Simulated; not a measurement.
Reaction (atomization): `FC1C=CC1` → 4 C• + F• + 5 H•

Isolated molecules relaxed with PBE0-D4/def2-TZVP; ΔE leaves out vibrations. CCSD(T)/CBS is the MP2 limit (def2-TZVPP, def2-QZVPP) plus CCSD(T) − MP2 in def2-TZVPP, frozen cores. This one scheme is used for every species, atoms too. Open shells (•) are unrestricted, without spin–orbit coupling. Spin–orbit coupling would lower the free atoms: a little for C, F.

| species | MP2/def2-QZVPP energy (Eh) |
| --- | --- |
| `FC1C=CC1` | -254.82716 |
| C• | -37.76525 |
| F• | -99.63608 |
| H• | -0.49998 |

**Question.** Work out ΔE.

**Answer.** ΔE = 5 × (-0.49998) + 4 × (-37.76525) + (-99.63608) − (-254.82716) = 1.63018 Eh = +44.36 eV. CCSD(T)/CBS gives +43.77 eV.

Largest T1 diagnostic among the species: 0.011.

From r2SCAN to r2SCAN0 (25 % exact exchange), in def2-TZVPP and without D4, ΔE moves by −0.70 eV: exact exchange takes away binding that semilocal exchange gives to molecules. The D4 term adds +0.28 eV with B3LYP and +0.14 eV with PBE0; it sums over pairs of atoms, weighted by their polarisabilities, and B3LYP, whose exchange is more repulsive, gets the larger term. In def2-TZVPP, CCSD(T) changes the Hartree–Fock value by +10.71 eV (the triples alone add +0.74 eV) and MP2 changes it by +11.73 eV; breaking electron pairs costs correlation energy, which Hartree–Fock lacks.

B3LYP here is the variant with VWN-RPA as its local correlation; programs differ in this.

For atomizations the MP2-based limit and the directly extrapolated one differ by several kJ/mol either way, and by 10 to 25 for some Ge, Se and Sn compounds, so smaller differences from it don't rank the levels.

Wall times of runs on species here (10 atoms): PBE0-D4/def2-TZVPP single point, 3.7 s; MP2/def2-QZVPP single point, 34 s; PBE0-D4/def2-TZVP relaxation, 47 s; CCSD(T)/def2-TZVPP single point, 1.9 min; PBE0-D4/def2-TZVP vibrational analysis, 3.6 min. They ran on 2 threads (processor not recorded). The program was a development build.
